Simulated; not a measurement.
We consider Te₃As₂ (C2/m, No. 12), described by PBE (plane waves, PAW).

Numerical settings: plane-wave cutoff 500 eV, scalar-relativistic PAW data made under PBE.

Computed at the level's own relaxed cell.

### Question
Predict the equilibrium volume per atom.

### Answer

- equilibrium volume per atom = 30.84 Å³/atom

Note: the cell comes from a level without a dispersion term, which matters for the spacing of layers, chains or molecules; the volume lies 9 % above that of the published cell.

Spin–orbit coupling is not included.

Computed values are for the static lattice.
